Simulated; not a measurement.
Program: an electronic-structure code.

Input file:

```yaml
crystal:
  periodic: [false, false, false]
  atoms:
    - { symbol: B, position_ang: [0.0, 7.6e-05, -0.323707] }
    - { symbol: H, position_ang: [0.0, -0.001034, 0.874229] }
    - { symbol: Cl, position_ang: [1.51377, -1.2e-05, -1.190459] }
    - { symbol: Cl, position_ang: [-1.513771, -1.2e-05, -1.190459] }
    - { symbol: H, position_ang: [0.0, 0.000983, 3.810396] }
magnetization:
  spin_polarized: true
  initial_magnetization: 1
basis:
  gaussian: { orbitals: cc-pVDZ }
hamiltonian:
  xc: pbe0
  dispersion: d4
neb:
  order_check: false
  images: 5
  f_tol: 0.05
  max_iterations: 8
  initial_path: linear
  final_atoms:
    - { symbol: B, position: [-2.9e-07, -3.762e-05, -0.6597508] }
    - { symbol: H, position: [-3.0e-08, 7.212e-05, 2.4035802] }
    - { symbol: Cl, position: [1.53541364, -6.648e-05, -1.46520993] }
    - { symbol: Cl, position: [-1.53541436, -6.648e-05, -1.46520967] }
    - { symbol: H, position: [4.0e-08, 9.946e-05, 3.1665902] }
```

Run as:

```bash
$ dft run input.yaml --threads 1 --pin off --max-ram 2048MiB --backend cpu --events-out ev --progress --plain --runs-dir out
```

**Question.** What happens when this is run?

**Answer.** The program refused the input.

```
Error: 5 input errors — fix all and re-run
  1. invalid value for `neb.final_atoms`: atom 0 takes position alone, and under basis.gaussian position_ang alone
  2. invalid value for `neb.final_atoms`: atom 1 takes position alone, and under basis.gaussian position_ang alone
  3. invalid value for `neb.final_atoms`: atom 2 takes position alone, and under basis.gaussian position_ang alone
  4. invalid value for `neb.final_atoms`: atom 3 takes position alone, and under basis.gaussian position_ang alone
  5. invalid value for `neb.final_atoms`: atom 4 takes position alone, and under basis.gaussian position_ang alone
```

Cost: the PBE0-D4/cc-pVDZ path search behind this (5 atoms in its input) lasted 0.03 s of wall time on one thread of Arm Neoverse V1. The host was shared, and the program was a development build.
